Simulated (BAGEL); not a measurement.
**HF/6-31G(d) (density fitting with qzvpp-jkfit, spherical functions) run of C4H3F (SMILES FC=C1C=C1)**

What is the vertical ionisation energy of C4H3F at HF/6-31G* (density fitting with qzvpp-jkfit, spherical functions)? 

Program for the calculation: BAGEL 1.2.2.

1 further run of the same task is left out (set aside as unsound or not needed).

## 1. Starting point

C4H3F: 8 atoms, total charge 0, spin state singlet. SMILES: `FC=C1C=C1`. The coordinates come from a GFN2-xTB relaxation.

Bond lengths: F1–C2 1.366 Å, C2–C3 1.306 Å, C3–C4 1.450 Å, C3–C5 1.455 Å, C4–C5 1.319 Å, C2–H6 1.077 Å, C4–H7 1.062 Å, C5–H8 1.062 Å. Some angles: F1–C2–C3 121.2°, C2–C3–C4 152.8°, C2–C3–C5 153.1°, C4–C3–C5 54.0°, C3–C4–C5 63.2°, C3–C5–C4 62.8°, F1–C2–H6 112.1°, C3–C2–H6 126.8°, C3–C4–H7 146.4°, C5–C4–H7 150.4°.

## 2. A single-point energy at HF/6-31G(d) (density fitting with qzvpp-jkfit, spherical functions)

Input file hf.json:

```json
{ "bagel": [

{
  "title": "molecule",
  "basis": "6-31gs.json",
  "df_basis": "qzvpp-jkfit",
  "angstrom": true,
  "geometry": [
    { "atom": "F", "xyz": [      -1.149720,       1.069900,       1.833800 ] },
    { "atom": "C", "xyz": [      -0.142360,       1.087190,       0.911680 ] },
    { "atom": "C", "xyz": [       0.014090,       0.106820,       0.063210 ] },
    { "atom": "C", "xyz": [       0.691620,      -0.551450,      -1.037450 ] },
    { "atom": "C", "xyz": [      -0.348830,      -1.175830,      -0.519340 ] },
    { "atom": "H", "xyz": [       0.461380,       1.975730,       0.988570 ] },
    { "atom": "H", "xyz": [       1.485380,      -0.506950,      -1.741700 ] },
    { "atom": "H", "xyz": [      -1.011570,      -2.005410,      -0.498770 ] }
  ]
},

{
  "title": "hf"
},

{
  "title": "print",
  "file": "orbitals.molden",
  "orbitals": true
}

]}
```

The basis set 6-31G* is read from a file made from the Basis Set Exchange's data (not shown).

Run with:

```bash
$ BAGEL_NUM_THREADS=1 BAGEL hf.json > hf.out
```

What it wrote:

```text
* using 1 threads per process

  ===============================================================
  ===============================================================

  *** Geometry ***

  { "atom" : "F", "xyz" : [     -2.172656,      2.021818,      3.465380 ] },
  { "atom" : "C", "xyz" : [     -0.269021,      2.054491,      1.722826 ] },
  { "atom" : "C", "xyz" : [      0.026626,      0.201861,      0.119450 ] },
  { "atom" : "C", "xyz" : [      1.306972,     -1.042089,     -1.960496 ] },
  { "atom" : "C", "xyz" : [     -0.659193,     -2.221997,     -0.981410 ] },
  { "atom" : "H", "xyz" : [      0.871882,      3.733589,      1.868127 ] },
  { "atom" : "H", "xyz" : [      2.806961,     -0.957997,     -3.291336 ] },
  { "atom" : "H", "xyz" : [     -1.911590,     -3.789676,     -0.942539 ] },

  Number of auxiliary basis functions:      431

  Since a DF basis is specified, we compute 2- and 3-index integrals:
    o Being stored without compression. Storage requirement is 0.020 GB

  Number of basis functions:       76
  Number of electrons      :       36

    * METHOD: MOLECULE                             0.16

  *** RHF ***

  === Nuclear Repulsion ===
   143.2477396210

      * DIIS with orbital gradients will be used.

  === RHF iteration (6-31gs.json) ===
      0       -252.36846920          0.01678195           0.04
      1       -252.48038279          0.00797507           0.04
      2       -252.50513266          0.00211302           0.04
      3       -252.50723088          0.00044278           0.04
      4       -252.50731309          0.00010984           0.04
      5       -252.50732060          0.00003384           0.04
      6       -252.50732143          0.00001482           0.04
      7       -252.50732159          0.00000382           0.04
      8       -252.50732160          0.00000216           0.04
      9       -252.50732160          0.00000072           0.04
     10       -252.50732160          0.00000039           0.04
     11       -252.50732160          0.00000017           0.04
     12       -252.50732160          0.00000006           0.04
     13       -252.50732160          0.00000002           0.04
     14       -252.50732160          0.00000001           0.04
    * SCF iteration converged.

    * Permanent dipole moment:
           (   -0.623394,     0.658618,     1.050337) a.u.

    * METHOD: HF                                   0.75

    * METHOD: PRINT                                0.01

  ===============================================================
```

Run time: 1.1 s. Hardware: 1 thread of Arm Neoverse V2, shared host; peak memory 0.095 GiB.

## 3. The doublet cation at the same level

Input file job.json:

```json
{ "bagel" : [

{
  "title" : "molecule",
  "basis" : "6-31gs.json",
  "df_basis" : "qzvpp-jkfit",
  "angstrom" : true,
  "geometry" : [
    { "atom" : "F", "xyz" : [   -1.149720,    1.069900,    1.833800 ] },
    { "atom" : "C", "xyz" : [   -0.142360,    1.087190,    0.911680 ] },
    { "atom" : "C", "xyz" : [    0.014090,    0.106820,    0.063210 ] },
    { "atom" : "C", "xyz" : [    0.691620,   -0.551450,   -1.037450 ] },
    { "atom" : "C", "xyz" : [   -0.348830,   -1.175830,   -0.519340 ] },
    { "atom" : "H", "xyz" : [    0.461380,    1.975730,    0.988570 ] },
    { "atom" : "H", "xyz" : [    1.485380,   -0.506950,   -1.741700 ] },
    { "atom" : "H", "xyz" : [   -1.011570,   -2.005410,   -0.498770 ] }
  ]
},
{ "title" : "uhf", "charge" : 1, "nopen" : 1 },
{ "title" : "print", "file" : "orbitals.molden", "orbitals" : true }

]}
```

The basis set 6-31G* is read from a file made from the Basis Set Exchange's data (not shown).

Run with:

```bash
$ BAGEL_NUM_THREADS=1 BAGEL job.json > job.out
```

What it wrote:

```text
* using 1 threads per process

  ===============================================================
  ===============================================================

  *** Geometry ***

  { "atom" : "F", "xyz" : [     -2.172656,      2.021818,      3.465380 ] },
  { "atom" : "C", "xyz" : [     -0.269021,      2.054491,      1.722826 ] },
  { "atom" : "C", "xyz" : [      0.026626,      0.201861,      0.119450 ] },
  { "atom" : "C", "xyz" : [      1.306972,     -1.042089,     -1.960496 ] },
  { "atom" : "C", "xyz" : [     -0.659193,     -2.221997,     -0.981410 ] },
  { "atom" : "H", "xyz" : [      0.871882,      3.733589,      1.868127 ] },
  { "atom" : "H", "xyz" : [      2.806961,     -0.957997,     -3.291336 ] },
  { "atom" : "H", "xyz" : [     -1.911590,     -3.789676,     -0.942539 ] },

  Number of auxiliary basis functions:      431

  Since a DF basis is specified, we compute 2- and 3-index integrals:
    o Being stored without compression. Storage requirement is 0.020 GB

  Number of basis functions:       76
  Number of electrons      :       36

    * METHOD: MOLECULE                             0.16

  *** Open-shell HF ***

  === Nuclear Repulsion ===
   143.2477396210

      * DIIS with orbital gradients will be used.

  === UHF iteration (6-31gs.json) ===
      0       -252.10095156          0.03507096           0.09
      1       -252.20875311          0.02040633           0.09
      2       -252.23365604          0.01353476           0.09
      3       -252.25132303          0.00127588           0.09
      4       -252.25204146          0.00059809           0.09
      5       -252.25218897          0.00030905           0.09
      6       -252.25232396          0.00009259           0.09
      7       -252.25233818          0.00004340           0.09
      8       -252.25234098          0.00001604           0.09
      9       -252.25234158          0.00000909           0.09
     10       -252.25234182          0.00000438           0.09
     11       -252.25234190          0.00000315           0.09
     12       -252.25234195          0.00000196           0.09
     13       -252.25234197          0.00000113           0.09
     14       -252.25234197          0.00000048           0.09
     15       -252.25234197          0.00000026           0.09
     16       -252.25234197          0.00000017           0.09
     17       -252.25234197          0.00000009           0.09
     18       -252.25234197          0.00000004           0.09
     19       -252.25234197          0.00000002           0.09
     20       -252.25234197          0.00000002           0.09
     21       -252.25234197          0.00000001           0.09
     22       -252.25234197          0.00000001           0.09
    * SCF iteration converged.

    * S^2 (UHF) is 0.7685

    * Permanent dipole moment:
           (   -1.008170,     0.732273,     1.460147) a.u.

    * METHOD: UHF                                  2.13

    * METHOD: PRINT                                0.01

  ===============================================================
```

Run time: 2.5 s. Hardware: 1 thread of Arm Neoverse V2, shared host; peak memory 0.094 GiB.

## 4. What came out

Level: HF/6-31G* (density fitting with qzvpp-jkfit, spherical functions).

| quantity | value |
| --- | --- |
| singlet C4H3F: total energy | -252.50732 Eh |
| singlet C4H3F: dipole moment | 3.53 D |
| singlet C4H3F: HOMO energy | -8.14 eV |
| singlet C4H3F: LUMO energy | 3.89 eV |
| singlet C4H3F: HOMO–LUMO gap | 12.03 eV |
| doublet cation: total energy | -252.25234 Eh |
| doublet cation: ⟨S²⟩ | 0.768 |
| vertical ionisation energy (to the doublet cation) | 6.938 eV |

In words: Removing an electron at fixed nuclei costs 6.94 eV (160 kcal/mol). The negative HOMO energy of the first species, 8.14 eV, lies 1.20 eV above that difference.
